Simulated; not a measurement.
# C4H10OS (SMILES CCS(=O)CC): HF/3-21G

Aim: the vertical ionisation energy of C4H10OS at HF/3-21G, from 2 runs. 

The calculation is run with an electronic-structure code.

55 further runs of the same task are left out: 55 set aside as unsound or not needed. Runs told in other sessions of the task aren't counted.

## 1. The molecule

C4H10OS has 16 atoms, charge 0, and is taken as a singlet. As SMILES, `CCS(=O)CC`. The shape is that of a PBE0-D4/def2-TZVP optimisation. This is one conformer, not always the lowest.

Bond lengths: C1–C2 1.513 Å, C2–S3 1.817 Å, S3–O4 1.486 Å, S3–C5 1.810 Å, C5–C6 1.515 Å, C1–H7 1.092 Å, C1–H8 1.091 Å, C1–H9 1.092 Å, C2–H10 1.093 Å, C2–H11 1.094 Å, C5–H12 1.094 Å, C5–H13 1.092 Å, C6–H14 1.092 Å, C6–H15 1.092 Å, C6–H16 1.091 Å. Some angles: C1–C2–S3 113.8°, C2–S3–O4 107.0°, C2–S3–C5 98.3°, O4–S3–C5 106.7°, S3–C5–C6 109.2°, C1–C2–H10 110.9°, C1–C2–H11 113.6°, S3–C2–H10 103.3°, S3–C2–H11 106.9°, C2–C1–H7 110.2°.

## 2. A single-point energy at HF/3-21G

Contents of job.yaml:

```yaml
crystal:
  periodic: [false, false, false]
  atoms:
    - {symbol: C, position_ang: [-0.123020, 0.241500, 2.156020]}
    - {symbol: C, position_ang: [0.469190, -0.914860, 1.380160]}
    - {symbol: S, position_ang: [-0.259830, -1.142400, -0.268340]}
    - {symbol: O, position_ang: [-1.728310, -0.972440, -0.119940]}
    - {symbol: C, position_ang: [0.362620, 0.371380, -1.040950]}
    - {symbol: C, position_ang: [-0.193760, 0.479470, -2.445930]}
    - {symbol: H, position_ang: [0.152180, 0.168120, 3.210080]}
    - {symbol: H, position_ang: [0.227550, 1.207140, 1.789040]}
    - {symbol: H, position_ang: [-1.212030, 0.218420, 2.081640]}
    - {symbol: H, position_ang: [0.263620, -1.865280, 1.879430]}
    - {symbol: H, position_ang: [1.551920, -0.842030, 1.242500]}
    - {symbol: H, position_ang: [1.454880, 0.306550, -1.032990]}
    - {symbol: H, position_ang: [0.046800, 1.214980, -0.423520]}
    - {symbol: H, position_ang: [0.137910, 1.406740, -2.917150]}
    - {symbol: H, position_ang: [0.134950, -0.355450, -3.069080]}
    - {symbol: H, position_ang: [-1.284680, 0.478150, -2.420960]}
basis:
  gaussian: {orbitals: 3-21G.json}
hamiltonian: {xc: hf}
accuracy: high
output: {orbitals: {seedname: orbitals}}
```

The basis set 3-21G is read from a file made from the Basis Set Exchange's data (not shown).

Command:

```console
$ dft run job.yaml --threads 1 --pin off --max-ram 3480MiB --events-out events.jsonl --progress --plain --runs-dir runs
```

The program printed:

```text
Warning: RAYON_NUM_THREADS=1 ignored (pool sized by the plan → 1); use --threads N
Functional definition: HF
  name "HF"
  exchange = exact_x
  correlation = 0
1950 factors; integrals over basis functions are off by at most 1.3e-8 eV
mean field evaluation 1: about -17037.7313 eV, gradient 4.3e1 eV
mean field evaluation 2: about -17038.3843 eV, gradient 4.3e1 eV
mean field evaluation 4: about -17042.4751 eV, gradient 4.4e0 eV
mean field evaluation 8: about -17042.5456 eV, gradient 3.9e-1 eV
mean field evaluation 16: about -17042.5469 eV, gradient 6.8e-7 eV
mean field -17042.54688586 eV, -626.3020462021 hartree, gradient 2.3e-8 eV, S^2 0.000000; 0 other end points of the search recorded, 0 dependent functions left out
reference -17042.54688586 eV, -626.3020462021 hartree; 29, 29 occupied and 49, 49 virtual orbitals, 1950 factors
Total energy: -17042.54688586 eV, -626.3020462021 hartree
```

Wall time 1.3 s (1 thread of Intel Xeon 6975P-C (Granite Rapids), shared host); peak memory 0.24 GiB.

## 3. The doublet cation at the same level

Contents of molecule.yaml:

```yaml
crystal:
  periodic: [false, false, false]
  atoms:
    - {symbol: C, position_ang: [-0.123020, 0.241500, 2.156020]}
    - {symbol: C, position_ang: [0.469190, -0.914860, 1.380160]}
    - {symbol: S, position_ang: [-0.259830, -1.142400, -0.268340]}
    - {symbol: O, position_ang: [-1.728310, -0.972440, -0.119940]}
    - {symbol: C, position_ang: [0.362620, 0.371380, -1.040950]}
    - {symbol: C, position_ang: [-0.193760, 0.479470, -2.445930]}
    - {symbol: H, position_ang: [0.152180, 0.168120, 3.210080]}
    - {symbol: H, position_ang: [0.227550, 1.207140, 1.789040]}
    - {symbol: H, position_ang: [-1.212030, 0.218420, 2.081640]}
    - {symbol: H, position_ang: [0.263620, -1.865280, 1.879430]}
    - {symbol: H, position_ang: [1.551920, -0.842030, 1.242500]}
    - {symbol: H, position_ang: [1.454880, 0.306550, -1.032990]}
    - {symbol: H, position_ang: [0.046800, 1.214980, -0.423520]}
    - {symbol: H, position_ang: [0.137910, 1.406740, -2.917150]}
    - {symbol: H, position_ang: [0.134950, -0.355450, -3.069080]}
    - {symbol: H, position_ang: [-1.284680, 0.478150, -2.420960]}
basis:
  gaussian: {orbitals: 3-21G.json}
total_charge: 1
magnetization: {spin_polarized: true, initial_magnetization: 1}
hamiltonian: {xc: hf}
accuracy: high
output: {orbitals: {seedname: orbitals}}
```

The basis set 3-21G is read from a file made from the Basis Set Exchange's data (not shown).

Command:

```console
$ dft run molecule.yaml --threads 1 --pin off --max-ram 3480MiB --events-out events.jsonl --progress --plain --runs-dir runs
```

The program printed:

```text
Warning: RAYON_NUM_THREADS=1 ignored (pool sized by the plan → 1); use --threads N
[... 4 set-up lines as earlier in the session ...]
1948 factors; integrals over basis functions are off by at most 1.3e-8 eV
mean field evaluation 1: about -17028.9528 eV, gradient 3.4e1 eV
mean field evaluation 2: about -17028.9199 eV, gradient 3.4e1 eV
mean field evaluation 4: about -17035.0524 eV, gradient 4.4e0 eV
mean field evaluation 8: about -17035.8474 eV, gradient 4.8e-1 eV
mean field evaluation 16: about -17035.8539 eV, gradient 2.1e-8 eV
mean field evaluation 32: about -17035.5363 eV, gradient 1.1e0 eV
mean field -17035.85391419 eV, -626.0560840301 hartree, gradient 2.1e-8 eV, S^2 0.758240; 1 other end points of the search recorded, 0 dependent functions left out
reference -17035.85391419 eV, -626.0560840301 hartree; 29, 28 occupied and 49, 50 virtual orbitals, 1948 factors
Total energy: -17035.85391419 eV, -626.0560840301 hartree
```

It took 3.3 s on 1 thread of Intel Xeon 6975P-C (Granite Rapids), shared host; peak memory 0.33 GiB.

## 4. Outcome

At HF/3-21G:

| quantity | value |
| --- | --- |
| singlet C4H10OS: total energy | -626.30205 Eh |
| singlet C4H10OS: HOMO energy | -9.19 eV |
| singlet C4H10OS: LUMO energy | 5.83 eV |
| singlet C4H10OS: HOMO–LUMO gap | 15.02 eV |
| doublet cation: total energy | -626.05608 Eh |
| doublet cation: HOMO energy (highest over α and β) | -17.63 eV |
| doublet cation: LUMO energy (lowest over α and β) | -4.28 eV |
| doublet cation: ⟨S²⟩ | 0.758 |
| vertical ionisation energy (to the doublet cation) | 6.693 eV |

**Reading.** The vertical ionisation energy comes to 6.69 eV (646 kJ/mol). The negative HOMO energy of the first species, 9.19 eV, lies 2.50 eV above that difference.
